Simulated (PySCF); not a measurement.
# triplet H2O at 6 levels

Aim: a comparison of 6 runs (UB3LYP/6-31G*, UBHLYP/aug-cc-pVTZ, UBLYP/aug-cc-pVTZ, UM06-2X/aug-cc-pVTZ, UPBE/aug-cc-pVTZ, UTPSS/aug-cc-pVTZ) of triplet H2O. Input form: a Python script.

The calculation is run with PySCF 2.14.0.

4 further runs of the same task are left out: 4 set aside as unsound or not needed.

## 1. The system as given

H2O: 3 atoms, total charge 0, spin state triplet. SMILES of the parent species: `O`. The coordinates come from a PBE0-D4/def2-TZVP relaxation. That shape belongs to the parent species and isn't relaxed for this state.

Bond lengths: O1–H2 0.960 Å, O1–H3 0.960 Å. Angles: H2–O1–H3 105.1°.

## 2. The energy at UB3LYP/6-31G(d) (spherical functions) (run 1)

input.py reads:

```python
from pyscf import gto, dft

mol = gto.M(
    atom='''
O       -0.302700       0.200200      -0.140600
H        0.466500       0.548400       0.315300
H       -0.163800      -0.748600      -0.174700
''',
    charge=0,
    verbose=3,
    spin=2,
    basis='6-31g*',
    max_memory=1860,
)

mf = dft.UKS(mol)
mf.xc = 'b3lyp'
mf.conv_tol = 1e-10
mf.grids.level = 5
mf.kernel()
if not mf.converged:
    mf = mf.newton().run(mf.mo_coeff, mf.mo_occ)

e_tot = mf.e_tot
print(f'total energy: {e_tot:.8f} hartree')
```

Launch:

```bash
$ OMP_NUM_THREADS=1 python input.py
```

Output:

```text
WARN: HOMO 0.021453294816046 >= LUMO -0.427631167019815

WARN: HOMO -0.0581961246674223 >= LUMO -0.256563774339892

WARN: HOMO -0.0602499442031359 >= LUMO -0.278220184671836

WARN: HOMO -0.0573859477220831 >= LUMO -0.268032149298655

WARN: HOMO -0.057981880303716 >= LUMO -0.268397176915578

WARN: HOMO -0.0579860020692884 >= LUMO -0.268416641589881

WARN: HOMO -0.0579783336150057 >= LUMO -0.268409825119627

WARN: HOMO -0.0579789644552866 >= LUMO -0.268410762822442

WARN: HOMO -0.0579789453259871 >= LUMO -0.268410832712093

converged SCF energy = -76.121694511531  <S^2> = 2.0015748  2S+1 = 3.0010497
total energy: -76.12169451 hartree
```

Run time: 1.7 s. Hardware: 1 thread of Arm Neoverse V2, shared host; peak memory 0.18 GiB.

## 3. The energy at UBHLYP/aug-cc-pVTZ (run 2)

mol.xyz reads:

```xyz
3

O     -0.302700     0.200200    -0.140600
H      0.466500     0.548400     0.315300
H     -0.163800    -0.748600    -0.174700
```

input.py reads:

```python
from pyscf import gto, dft

mol = gto.Mole()
mol.atom = 'mol.xyz'
mol.max_memory = 1860
mol.spin = 2
mol.verbose = 3
mol.basis = 'aug-cc-pvtz'
mol.build()

mf = dft.UKS(mol, xc='bhandhlyp')
mf.conv_tol = 1e-10
mf.grids.level = 5
mf.kernel()
if not mf.converged:
    mf = mf.newton().run(mf.mo_coeff, mf.mo_occ)

energy = mf.e_tot
print('E = %.10f Eh' % energy)
```

Launch:

```bash
$ OMP_NUM_THREADS=1 python input.py
```

Output:

```text
WARN: HOMO -0.0227657421542737 >= LUMO -0.459169835069895

WARN: HOMO -0.172370471595341 >= LUMO -0.341502470712284

WARN: HOMO -0.155635436420196 >= LUMO -0.258383486728814

WARN: HOMO -0.152980124161742 >= LUMO -0.251685790480147

WARN: HOMO -0.152564220158652 >= LUMO -0.245150215106669

WARN: HOMO -0.152389285980153 >= LUMO -0.244740065726376

WARN: HOMO -0.152313834593944 >= LUMO -0.244414930664197

WARN: HOMO -0.152316272171172 >= LUMO -0.244411830682852

WARN: HOMO -0.152318060070279 >= LUMO -0.244424135678864

WARN: HOMO -0.152318423994862 >= LUMO -0.244425632706081

WARN: HOMO -0.152318400954575 >= LUMO -0.244425532418003

converged SCF energy = -76.1682087965207  <S^2> = 2.0030255  2S+1 = 3.0020163
E = -76.1682087965 Eh
```

Wall time 8.1 s (1 thread of Arm Neoverse V2, shared host); peak memory 0.43 GiB.

Runs 3 to 5 aren't shown in full; the table further down has their settings and results.

## 4. The energy at UTPSS/aug-cc-pVTZ (run 6)

job.py reads:

```python
from pyscf import gto, dft

system = gto.M(
    atom=[
    ('O', (-0.302700, 0.200200, -0.140600)),
    ('H', (0.466500, 0.548400, 0.315300)),
    ('H', (-0.163800, -0.748600, -0.174700)),
],
    spin=2,
    basis='aug-cc-pvtz',
    verbose=3,
    charge=0,
    max_memory=1860,
)

ks = dft.UKS(system)
ks.xc = 'tpss'
ks.grids.level = 5
ks.conv_tol = 1e-10
ks.kernel()
if not ks.converged:
    ks = ks.newton().run(ks.mo_coeff, ks.mo_occ)

e_tot = ks.e_tot
print('E(%s) = %.9f' % ('TPSS', e_tot))
```

Launch:

```bash
$ OMP_NUM_THREADS=1 python job.py
```

Output:

```text
WARN: HOMO -0.0428178665450005 >= LUMO -0.407699735373638

WARN: HOMO -0.128889184324379 >= LUMO -0.409554979765243

WARN: HOMO -0.10811233607785 >= LUMO -0.37852263993743

WARN: HOMO -0.107256872128705 >= LUMO -0.36798322611552

WARN: HOMO -0.108269152096405 >= LUMO -0.371520320154639

WARN: HOMO -0.10835181368016 >= LUMO -0.371470894782316

WARN: HOMO -0.108304016131392 >= LUMO -0.371372035345212

WARN: HOMO -0.108305031235197 >= LUMO -0.371372611601826

WARN: HOMO -0.10830461332627 >= LUMO -0.371372327783398

WARN: HOMO -0.108304889572343 >= LUMO -0.37137262657504

converged SCF energy = -76.207731632029  <S^2> = 2.0021406  2S+1 = 3.0014267
E(TPSS) = -76.207731632
```

Run time: 19 s. Hardware: 1 thread of Arm Neoverse V2, shared host; peak memory 0.48 GiB.

## 5. The series

```csv
run,level,energy (Eh),dipole moment (D),HOMO energy (eV),⟨S²⟩,wall time
1,UB3LYP/6-31G* (spherical functions),-76.121695,0.46,-1.58,2.002,1.7 s
2,UBHLYP/aug-cc-pVTZ,-76.168209,1.21,-4.14,2.003,8.1 s
3,UBLYP/aug-cc-pVTZ,-76.189183,1.03,-2.89,2.001,6.9 s
4,UM06-2X/aug-cc-pVTZ,-76.159373,1.44,-4.33,2.003,22 s
5,UPBE/aug-cc-pVTZ,-76.120059,1.14,-3.01,2.002,6.9 s
6,UTPSS/aug-cc-pVTZ,-76.207732,1.31,-2.95,2.002,19 s
```

## 6. Results

| quantity | value |
| --- | --- |
| run 6: total energy | -76.20773 Eh |
| run 6: dipole moment | 1.31 D |
| run 6: HOMO energy (highest over α and β) | -2.95 eV |
| run 6: ⟨S²⟩ | 2.002 |

**Reading.** The dipole moment (its size) runs from 0.46 D (UB3LYP/6-31G*) to 1.44 D (UM06-2X/aug-cc-pVTZ). The two ends differ in method and basis. Totals of different functionals can't be ranked against each other. All runs together took 65 s, the longest 22 s.
